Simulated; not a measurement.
# C3H10O2: geometry at several levels, part 2 of 3

Wanted for C3H10O2: geometry at several levels.

Gaussian bases. The steps go on from the part before.

## Step 4: Relaxation, HF/6-31G*

Contents of input.yaml:

```yaml
crystal:
  periodic: [false, false, false]
  atoms:
    - { symbol: C, position_ang: [-0.38021712, 0.45664977, 1.28118039] }
    - { symbol: C, position_ang: [0.57414117, -0.3086724, 0.36605241] }
    - { symbol: C, position_ang: [1.31406425, -1.44699605, 1.06462743] }
    - { symbol: O, position_ang: [-0.11343823, -0.79773718, -0.80302101] }
    - { symbol: O, position_ang: [-1.28576848, 1.63678239, -1.62961421] }
    - { symbol: H, position_ang: [-0.91167086, 1.22420037, 0.68342655] }
    - { symbol: H, position_ang: [-1.13111559, -0.23172594, 1.72744878] }
    - { symbol: H, position_ang: [0.16237074, 0.94503588, 2.11588701] }
    - { symbol: H, position_ang: [1.32107469, 0.40392296, -0.04845374] }
    - { symbol: H, position_ang: [1.97164295, -1.98318392, 0.35246779] }
    - { symbol: H, position_ang: [1.93529656, -1.06797856, 1.90143783] }
    - { symbol: H, position_ang: [0.59371703, -2.17898383, 1.49031474] }
    - { symbol: H, position_ang: [-0.82549254, -1.38904296, -0.48840848] }
    - { symbol: H, position_ang: [-0.92406522, 0.7252981, -1.51191291] }
    - { symbol: H, position_ang: [-0.47971935, 2.14956137, -1.82328257] }
basis:
  gaussian: { orbitals: "6-31G*" }
hamiltonian:
  xc: hf
relax:
  f_tol: 0.004
  max_steps: 150
```

Started as:

```bash
dft run input.yaml --threads 4 --pin off --max-ram 10240MiB --backend cpu --events-out ev --progress --plain --runs-dir out
```

Output:

```text
Warning: RAYON_NUM_THREADS=4 ignored (pool sized by the plan → 4); use --threads N
The last accepted step is kept in <dir> (removed where the run ends without a failure and the disk answers)
Engine: dft, aarch64-unknown-linux-gnu
Functional definition: HF
  exchange = exact_x
  correlation = 0
1109 factors; integrals over basis functions are off by at most 3.3e-4 eV
mean field evaluation 1: about -7319.2268 eV, gradient 4.3e1 eV
mean field evaluation 2: about -7319.3018 eV, gradient 4.3e1 eV
mean field evaluation 4: about -7323.2652 eV, gradient 3.8e0 eV
mean field evaluation 8: about -7323.3108 eV, gradient 1.3e-4 eV
mean field -7323.31080114 eV, -269.1267080234 hartree, gradient 1.5e-5 eV, S^2 0.000000; 0 other end points of the search recorded, 0 dependent functions left out
the calculation of the forces begins
reference -7323.31080114 eV, -269.1267080234 hartree; 22, 22 occupied and 73, 73 virtual orbitals, 1109 factors
relax step   1: F+E_penalty+E_count = -7323.31080114 eV  Δ(F+E_penalty+E_count) = +0.000e0 eV  max|allowed force component| = 2.024e0 eV/Å  Δτ_max = 0.0000 Å  (32 SCF iters, accepted)
these checks for a lower state are left out or cut short: starts, cluster_reference, orbital_swaps, neighbouring_geometries, increment
1109 factors; integrals over basis functions are off by at most 3.2e-4 eV
mean field evaluation 16: about -7323.5095 eV, gradient 7.5e-4 eV
mean field -7323.50946743 eV, -269.1340088750 hartree, gradient 1.9e-5 eV, S^2 0.000000; 0 other end points of the search recorded, 0 dependent functions left out
the calculation of the forces begins
reference -7323.50946743 eV, -269.1340088750 hartree; 22, 22 occupied and 73, 73 virtual orbitals, 1109 factors
relax step   2: F+E_penalty+E_count = -7323.50946743 eV  Δ(F+E_penalty+E_count) = -1.987e-1 eV  max|allowed force component| = 7.650e-1 eV/Å  Δτ_max = 0.1957 Å  (31 SCF iters, accepted)
these checks for a lower state are left out or cut short: starts, cluster_reference, orbital_swaps, neighbouring_geometries, increment
1109 factors; integrals over basis functions are off by at most 3.5e-4 eV
mean field -7323.49303082 eV, -269.1334048407 hartree, gradient 1.3e-5 eV, S^2 0.000000; 0 other end points of the search recorded, 0 dependent functions left out
the calculation of the forces begins
reference -7323.49303082 eV, -269.1334048407 hartree; 22, 22 occupied and 73, 73 virtual orbitals, 1109 factors
relax step   3: F+E_penalty+E_count = -7323.49303082 eV  Δ(F+E_penalty+E_count) = +1.644e-2 eV  max|allowed force component| = 1.786e0 eV/Å  Δτ_max = 0.1907 Å  (31 SCF iters, rejected (line search))
these checks for a lower state are left out or cut short: starts, cluster_reference, orbital_swaps, neighbouring_geometries, increment
1109 factors; integrals over basis functions are off by at most 3.1e-4 eV
mean field evaluation 32: about -7323.5306 eV, gradient 1.8e-5 eV
mean field -7323.53056366 eV, -269.1347841472 hartree, gradient 1.8e-5 eV, S^2 0.000000; 0 other end points of the search recorded, 0 dependent functions left out
the calculation of the forces begins
reference -7323.53056366 eV, -269.1347841472 hartree; 22, 22 occupied and 73, 73 virtual orbitals, 1109 factors
relax step   4: F+E_penalty+E_count = -7323.53056366 eV  Δ(F+E_penalty+E_count) = -2.110e-2 eV  max|allowed force component| = 3.367e-1 eV/Å  Δτ_max = 0.0954 Å  (32 SCF iters, accepted)
these checks for a lower state are left out or cut short: starts, cluster_reference, orbital_swaps, neighbouring_geometries, increment
1109 factors; integrals over basis functions are off by at most 3.1e-4 eV
mean field -7323.53844205 eV, -269.1350736728 hartree, gradient 1.8e-5 eV, S^2 0.000000; 0 other end points of the search recorded, 0 dependent functions left out
the calculation of the forces begins
reference -7323.53844205 eV, -269.1350736728 hartree; 22, 22 occupied and 73, 73 virtual orbitals, 1109 factors
relax step   5: F+E_penalty+E_count = -7323.53844205 eV  Δ(F+E_penalty+E_count) = -7.878e-3 eV  max|allowed force component| = 8.255e-2 eV/Å  Δτ_max = 0.1000 Å  (32 SCF iters, accepted)
these checks for a lower state are left out or cut short: starts, cluster_reference, orbital_swaps, neighbouring_geometries, increment
1109 factors; integrals over basis functions are off by at most 3.1e-4 eV
mean field -7323.53989123 eV, -269.1351269291 hartree, gradient 1.8e-5 eV, S^2 0.000000; 0 other end points of the search recorded, 0 dependent functions left out
the calculation of the forces begins
reference -7323.53989123 eV, -269.1351269291 hartree; 22, 22 occupied and 73, 73 virtual orbitals, 1109 factors
relax step   6: F+E_penalty+E_count = -7323.53989123 eV  Δ(F+E_penalty+E_count) = -1.449e-3 eV  max|allowed force component| = 1.830e-1 eV/Å  Δτ_max = 0.0562 Å  (31 SCF iters, accepted)
these checks for a lower state are left out or cut short: starts, cluster_reference, orbital_swaps, neighbouring_geometries, increment
1109 factors; integrals over basis functions are off by at most 3.2e-4 eV
mean field -7323.54289989 eV, -269.1352374952 hartree, gradient 1.8e-5 eV, S^2 0.000000; 0 other end points of the search recorded, 0 dependent functions left out
the calculation of the forces begins
reference -7323.54289989 eV, -269.1352374952 hartree; 22, 22 occupied and 73, 73 virtual orbitals, 1109 factors
relax step   7: F+E_penalty+E_count = -7323.54289989 eV  Δ(F+E_penalty+E_count) = -3.009e-3 eV  max|allowed force component| = 2.714e-2 eV/Å  Δτ_max = 0.1012 Å  (32 SCF iters, accepted)
these checks for a lower state are left out or cut short: starts, cluster_reference, orbital_swaps, neighbouring_geometries, increment
1109 factors; integrals over basis functions are off by at most 3.8e-4 eV
mean field -7323.49604380 eV, -269.1335155658 hartree, gradient 1.1e-5 eV, S^2 0.000000; 0 other end points of the search recorded, 0 dependent functions left out
the calculation of the forces begins
reference -7323.49604380 eV, -269.1335155658 hartree; 22, 22 occupied and 73, 73 virtual orbitals, 1109 factors
relax step   8: F+E_penalty+E_count = -7323.49604380 eV  Δ(F+E_penalty+E_count) = +4.686e-2 eV  max|allowed force component| = 1.633e0 eV/Å  Δτ_max = 0.1952 Å  (31 SCF iters, rejected (line search))
these checks for a lower state are left out or cut short: starts, cluster_reference, orbital_swaps, neighbouring_geometries, increment
1109 factors; integrals over basis functions are off by at most 3.3e-4 eV
mean field evaluation 64: about -7323.5444 eV, gradient 1.1e-4 eV
mean field -7323.54436675 eV, -269.1352914015 hartree, gradient 1.8e-5 eV, S^2 0.000000; 0 other end points of the search recorded, 0 dependent functions left out
the calculation of the forces begins
reference -7323.54436675 eV, -269.1352914015 hartree; 22, 22 occupied and 73, 73 virtual orbitals, 1109 factors
relax step   9: F+E_penalty+E_count = -7323.54436675 eV  Δ(F+E_penalty+E_count) = -1.467e-3 eV  max|allowed force component| = 1.722e-2 eV/Å  Δτ_max = 0.0899 Å  (32 SCF iters, accepted)
these checks for a lower state are left out or cut short: starts, cluster_reference, orbital_swaps, neighbouring_geometries, increment
1109 factors; integrals over basis functions are off by at most 3.3e-4 eV
mean field -7323.52897764 eV, -269.1347258620 hartree, gradient 1.9e-5 eV, S^2 0.000000; 0 other end points of the search recorded, 0 dependent functions left out
the calculation of the forces begins
reference -7323.52897764 eV, -269.1347258620 hartree; 22, 22 occupied and 73, 73 virtual orbitals, 1109 factors
relax step  10: F+E_penalty+E_count = -7323.52897764 eV  Δ(F+E_penalty+E_count) = +1.539e-2 eV  max|allowed force component| = 5.135e-1 eV/Å  Δτ_max = 0.0747 Å  (31 SCF iters, rejected (line search))
these checks for a lower state are left out or cut short: starts, cluster_reference, orbital_swaps, neighbouring_geometries, increment
1109 factors; integrals over basis functions are off by at most 3.3e-4 eV
mean field -7323.54456299 eV, -269.1352986130 hartree, gradient 1.8e-5 eV, S^2 0.000000; 0 other end points of the search recorded, 0 dependent functions left out
the calculation of the forces begins
reference -7323.54456299 eV, -269.1352986130 hartree; 22, 22 occupied and 73, 73 virtual orbitals, 1109 factors
relax step  11: F+E_penalty+E_count = -7323.54456299 eV  Δ(F+E_penalty+E_count) = -1.962e-4 eV  max|allowed force component| = 1.389e-2 eV/Å  Δτ_max = 0.0187 Å  (24 SCF iters, accepted)
these checks for a lower state are left out or cut short: starts, cluster_reference, orbital_swaps, neighbouring_geometries, increment
1109 factors; integrals over basis functions are off by at most 3.4e-4 eV
mean field -7323.54435580 eV, -269.1352909990 hartree, gradient 1.7e-5 eV, S^2 0.000000; 0 other end points of the search recorded, 0 dependent functions left out
the calculation of the forces begins
reference -7323.54435580 eV, -269.1352909990 hartree; 22, 22 occupied and 73, 73 virtual orbitals, 1109 factors
relax step  12: F+E_penalty+E_count = -7323.54435580 eV  Δ(F+E_penalty+E_count) = +2.072e-4 eV  max|allowed force component| = 1.663e-1 eV/Å  Δτ_max = 0.0496 Å  (31 SCF iters, rejected (line search))
these checks for a lower state are left out or cut short: starts, cluster_reference, orbital_swaps, neighbouring_geometries, increment
1109 factors; integrals over basis functions are off by at most 3.3e-4 eV
mean field -7323.54480705 eV, -269.1353075822 hartree, gradient 1.8e-5 eV, S^2 0.000000; 0 other end points of the search recorded, 0 dependent functions left out
the calculation of the forces begins
reference -7323.54480705 eV, -269.1353075822 hartree; 22, 22 occupied and 73, 73 virtual orbitals, 1109 factors
relax step  13: F+E_penalty+E_count = -7323.54480705 eV  Δ(F+E_penalty+E_count) = -2.441e-4 eV  max|allowed force component| = 1.077e-2 eV/Å  Δτ_max = 0.0248 Å  (32 SCF iters, accepted)
these checks for a lower state are left out or cut short: starts, cluster_reference, orbital_swaps, neighbouring_geometries, increment
1109 factors; integrals over basis functions are off by at most 3.3e-4 eV
mean field evaluation 96: about -7323.4608 eV, gradient 4.5e-3 eV
mean field -7323.54499784 eV, -269.1353145934 hartree, gradient 1.8e-5 eV, S^2 0.000000; 0 other end points of the search recorded, 0 dependent functions left out
the calculation of the forces begins
reference -7323.54499784 eV, -269.1353145934 hartree; 22, 22 occupied and 73, 73 virtual orbitals, 1109 factors
relax step  14: F+E_penalty+E_count = -7323.54499784 eV  Δ(F+E_penalty+E_count) = -1.908e-4 eV  max|allowed force component| = 1.738e-2 eV/Å  Δτ_max = 0.0244 Å  (32 SCF iters, accepted)
these checks for a lower state are left out or cut short: starts, cluster_reference, orbital_swaps, neighbouring_geometries, increment
1109 factors; integrals over basis functions are off by at most 3.3e-4 eV
mean field -7323.54511688 eV, -269.1353189681 hartree, gradient 1.8e-5 eV, S^2 0.000000; 0 other end points of the search recorded, 0 dependent functions left out
the calculation of the forces begins
reference -7323.54511688 eV, -269.1353189681 hartree; 22, 22 occupied and 73, 73 virtual orbitals, 1109 factors
relax step  15: F+E_penalty+E_count = -7323.54511688 eV  Δ(F+E_penalty+E_count) = -1.190e-4 eV  max|allowed force component| = 5.927e-2 eV/Å  Δτ_max = 0.0373 Å  (31 SCF iters, accepted)
these checks for a lower state are left out or cut short: starts, cluster_reference, orbital_swaps, neighbouring_geometries, increment
1109 factors; integrals over basis functions are off by at most 3.3e-4 eV
mean field -7323.54520829 eV, -269.1353223276 hartree, gradient 1.8e-5 eV, S^2 0.000000; 0 other end points of the search recorded, 0 dependent functions left out
the calculation of the forces begins
reference -7323.54520829 eV, -269.1353223276 hartree; 22, 22 occupied and 73, 73 virtual orbitals, 1109 factors
relax step  16: F+E_penalty+E_count = -7323.54520829 eV  Δ(F+E_penalty+E_count) = -9.142e-5 eV  max|allowed force component| = 2.628e-2 eV/Å  Δτ_max = 0.0173 Å  (32 SCF iters, accepted)
these checks for a lower state are left out or cut short: starts, cluster_reference, orbital_swaps, neighbouring_geometries, increment
1109 factors; integrals over basis functions are off by at most 3.3e-4 eV
mean field -7323.54522399 eV, -269.1353229043 hartree, gradient 7.4e-6 eV, S^2 0.000000; 0 other end points of the search recorded, 0 dependent functions left out
the calculation of the forces begins
reference -7323.54522399 eV, -269.1353229043 hartree; 22, 22 occupied and 73, 73 virtual orbitals, 1109 factors
relax step  17: F+E_penalty+E_count = -7323.54522399 eV  Δ(F+E_penalty+E_count) = -1.569e-5 eV  max|allowed force component| = 7.783e-3 eV/Å  Δτ_max = 0.0151 Å  (25 SCF iters, accepted)
these checks for a lower state are left out or cut short: starts, cluster_reference, orbital_swaps, neighbouring_geometries, increment
1109 factors; integrals over basis functions are off by at most 3.3e-4 eV
mean field -7323.54524962 eV, -269.1353238465 hartree, gradient 7.6e-6 eV, S^2 0.000000; 0 other end points of the search recorded, 0 dependent functions left out
the calculation of the forces begins
reference -7323.54524962 eV, -269.1353238465 hartree; 22, 22 occupied and 73, 73 virtual orbitals, 1109 factors
relax step  18: F+E_penalty+E_count = -7323.54524962 eV  Δ(F+E_penalty+E_count) = -2.564e-5 eV  max|allowed force component| = 8.207e-3 eV/Å  Δτ_max = 0.0058 Å  (25 SCF iters, accepted)
these checks for a lower state are left out or cut short: starts, cluster_reference, orbital_swaps, neighbouring_geometries, increment
1109 factors; integrals over basis functions are off by at most 3.3e-4 eV
mean field evaluation 128: about -7323.4610 eV, gradient 2.9e-1 eV
mean field -7323.54525212 eV, -269.1353239383 hartree, gradient 7.8e-5 eV, S^2 0.000000; 0 other end points of the search recorded, 0 dependent functions left out
the calculation of the forces begins
reference -7323.54525212 eV, -269.1353239383 hartree; 22, 22 occupied and 73, 73 virtual orbitals, 1109 factors
relax step  19: F+E_penalty+E_count = -7323.54525212 eV  Δ(F+E_penalty+E_count) = -2.499e-6 eV  max|allowed force component| = 1.769e-3 eV/Å  Δτ_max = 0.0017 Å  (20 SCF iters, accepted)
1109 factors; integrals over basis functions are off by at most 3.3e-4 eV
mean field -7323.54525212 eV, -269.1353239383 hartree, gradient 7.8e-5 eV, S^2 0.000000; 1 other end points of the search recorded, 0 dependent functions left out
the calculation of the forces begins
reference -7323.54525212 eV, -269.1353239383 hartree; 22, 22 occupied and 73, 73 virtual orbitals, 1109 factors
Total energy: -7323.54525212 eV, -269.1353239383 hartree
Atom 0 at    -0.357139     0.392855     1.442040 Å, force     0.000067    -0.000238     0.000551 eV/Å
Atom 1 at     0.582297    -0.295275     0.459858 Å, force    -0.000844     0.000295     0.000636 eV/Å
Atom 2 at     1.321100    -1.478035     1.072398 Å, force     0.000613    -0.000111    -0.000132 eV/Å
Atom 3 at    -0.115551    -0.699252    -0.706525 Å, force    -0.000182    -0.001580    -0.000672 eV/Å
Atom 4 at    -1.248758     1.776572    -1.829561 Å, force     0.000098    -0.001391     0.000926 eV/Å
Atom 5 at    -0.859008     1.224844     0.963124 Å, force    -0.000305     0.000434    -0.000566 eV/Å
Atom 6 at    -1.112055    -0.301768     1.804704 Å, force     0.000196    -0.000044    -0.000188 eV/Å
Atom 7 at     0.189406     0.765648     2.302516 Å, force    -0.000060    -0.000341    -0.000073 eV/Å
Atom 8 at     1.305890     0.425620     0.100647 Å, force     0.000382     0.000448     0.000001 eV/Å
Atom 9 at     1.968808    -1.941650     0.337026 Å, force     0.000046     0.000101    -0.000040 eV/Å
Atom 10 at     1.926345    -1.162707     1.916195 Å, force     0.000156    -0.000110     0.000135 eV/Å
Atom 11 at     0.619741    -2.228972     1.429558 Å, force     0.000070     0.000090    -0.000031 eV/Å
Atom 12 at    -0.781975    -1.333047    -0.473265 Å, force    -0.000446     0.000791     0.000375 eV/Å
Atom 13 at    -0.913481     0.916337    -1.596224 Å, force    -0.000127     0.001769    -0.000642 eV/Å
Atom 14 at    -0.704799     2.075960    -2.544342 Å, force     0.000336    -0.000110    -0.000280 eV/Å
Dipole moment:     0.327523    -0.390365     0.235886 e Å
```

Wall time 12 s (4 threads of Arm Neoverse V2, shared host); peak memory 0.18 GiB.

Step by step:

| step | E - E(step 1) (eV) | largest force component (eV/Å) |
| --- | --- | --- |
| 1 | 0.0000 | 2.0242 |
| 2 | -0.1987 | 0.7650 |
| 3 | -0.1822 | 1.7864 |
| 4 | -0.2198 | 0.3367 |
| 5 | -0.2276 | 0.0825 |
| 6 | -0.2291 | 0.1830 |
| 7 | -0.2321 | 0.0271 |
| 8 | -0.1852 | 1.6332 |
| 9 | -0.2336 | 0.0172 |
| 10 | -0.2182 | 0.5135 |
| 11 | -0.2338 | 0.0139 |
| 12 | -0.2336 | 0.1663 |
| 13 | -0.2340 | 0.0108 |
| 14 | -0.2342 | 0.0174 |
| 15 | -0.2343 | 0.0593 |
| 16 | -0.2344 | 0.0263 |
| 17 | -0.2344 | 0.0078 |
| 18 | -0.2344 | 0.0082 |
| 19 | -0.2345 | 0.0018 |

Step 1 is the start. Steps 3, 8, 10, 12 were tried and not accepted.

Before: Bond lengths: C1–C2 1.528 Å, C2–C3 1.527 Å, C2–O4 1.442 Å, C1–H6 1.109 Å, C1–H7 1.112 Å, C1–H8 1.109 Å, C2–H9 1.112 Å, C3–H10 1.108 Å, C3–H11 1.109 Å, C3–H12 1.112 Å, O4–H13 0.978 Å, O5–H14 0.988 Å, O5–H15 0.975 Å. Angles (14 of 20 angles, heavy atoms first): C1–C2–C3 113.7°, C1–C2–O4 111.0°, C3–C2–O4 110.4°, C1–C2–H9 108.8°, C3–C2–H9 108.8°, O4–C2–H9 103.6°, C2–C1–H6 108.9°, C2–C1–H7 110.6°, C2–C1–H8 111.5°, C2–C3–H10 110.8°, C2–C3–H11 111.2°, C2–C3–H12 110.6°, C2–O4–H13 107.0°, H6–C1–H7 108.7°.

After: Bond lengths: C1–C2 1.523 Å, C2–C3 1.523 Å, C2–O4 1.418 Å, C1–H6 1.083 Å, C1–H7 1.088 Å, C1–H8 1.085 Å, C2–H9 1.083 Å, C3–H10 1.084 Å, C3–H11 1.085 Å, C3–H12 1.088 Å, O4–H13 0.949 Å, O5–H14 0.952 Å, O5–H15 0.947 Å. Angles (14 of 20 angles, heavy atoms first): C1–C2–C3 113.0°, C1–C2–O4 110.8°, C3–C2–O4 110.4°, C1–C2–H9 109.0°, C3–C2–H9 109.0°, O4–C2–H9 104.2°, C2–C1–H6 110.3°, C2–C1–H7 110.8°, C2–C1–H8 110.8°, C2–C3–H10 110.4°, C2–C3–H11 111.0°, C2–C3–H12 110.8°, C2–O4–H13 109.5°, H6–C1–H7 108.4°.

(Continued in part 3 of 3.)
